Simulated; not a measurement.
Input (HSE06/def2-TZVPD):

Input:
```yaml
crystal:
  periodic: [false, false, false]
  atoms:
    - {symbol: C, position_ang: [0.00321063, 1.07723153, 0.05140708]}
    - {symbol: C, position_ang: [-0.00311261, -1.04434114, -0.04983750]}
    - {symbol: C, position_ang: [-1.09975982, 0.06552535, -0.00413319]}
    - {symbol: C, position_ang: [1.10012885, 0.05829224, 0.01004195]}
    - {symbol: H, position_ang: [0.00642986, 2.15734776, 0.10295182]}
    - {symbol: H, position_ang: [0.00083048, -1.63620330, -0.96378666]}
    - {symbol: H, position_ang: [-0.01083500, -1.72051080, 0.80359931]}
    - {symbol: H, position_ang: [-1.75911514, 0.02859720, 0.87116926]}
    - {symbol: H, position_ang: [-1.74750663, 0.11249291, -0.88758417]}
    - {symbol: H, position_ang: [1.74789278, 0.01706635, 0.89376693]}
    - {symbol: H, position_ang: [1.75950128, 0.10096206, -0.86498650]}
basis:
  gaussian:
    orbitals: def2-TZVPD
hamiltonian:
  xc: {name: HSE06}
magnetization: {spin_polarized: true, initial_magnetization: 1}
output: {forces: true}
```

Output:

```
Functional definition: HSE06
integrals: 0.12 GiB planned
1053 factors; their error is unknown
integrals: 0.15 GiB planned
170 factors; integrals over basis functions are off by at most 3.3e-7 eV
mean field: 1.48 GiB planned
mean field evaluation 1: about -4246.3268 eV, gradient 4.4e1 eV
mean field evaluation 2: about -4235.4711 eV, gradient 6.3e1 eV
mean field evaluation 4: about -4255.7976 eV, gradient 1.5e0 eV
mean field evaluation 8: about -4255.8092 eV, gradient 2.6e-2 eV
mean field evaluation 16: about -4255.7786 eV, gradient 9.8e-5 eV
mean field -4255.77859375 eV, -156.3969786501 hartree, gradient 3.1e-5 eV, S^2 0.755890; 0 other end points of the search recorded, 0 dependent functions left out
the calculation of the forces begins
reference -4255.77864115 eV, -156.3969803919 hartree; 16, 15 occupied and 195, 196 virtual orbitals, 1053 factors
Total energy: -4255.77864115 eV, -156.3969803919 hartree
Atom 0 at     0.003211     1.077232     0.051407 Å, force    -0.000844    -0.283057    -0.013508 eV/Å
Atom 1 at    -0.003113    -1.044341    -0.049837 Å, force     0.001108     0.371701     0.017738 eV/Å
Atom 2 at    -1.099760     0.065525    -0.004133 Å, force     0.245938    -0.056426    -0.001068 eV/Å
Atom 3 at     1.100129     0.058292     0.010042 Å, force    -0.246270    -0.054808    -0.004240 eV/Å
Atom 4 at     0.006430     2.157348     0.102952 Å, force     0.000184     0.061585     0.002939 eV/Å
Atom 5 at     0.000830    -1.636203    -0.963787 Å, force     0.000202    -0.020162    -0.041594 eV/Å
Atom 6 at    -0.010835    -1.720511     0.803599 Å, force    -0.000333    -0.024029     0.039485 eV/Å
Atom 7 at    -1.759115     0.028597     0.871169 Å, force    -0.010597    -0.000112     0.030288 eV/Å
Atom 8 at    -1.747507     0.112493    -0.887584 Å, force    -0.010197     0.002778    -0.030298 eV/Å
Atom 9 at     1.747893     0.017066     0.893767 Å, force     0.010205    -0.000180     0.030422 eV/Å
Atom 10 at     1.759501     0.100962    -0.864986 Å, force     0.010605     0.002710    -0.030164 eV/Å
Dipole moment:    -0.000130    -0.043617    -0.002081 e Å
```

It need not be the lowest isomer of its formula.
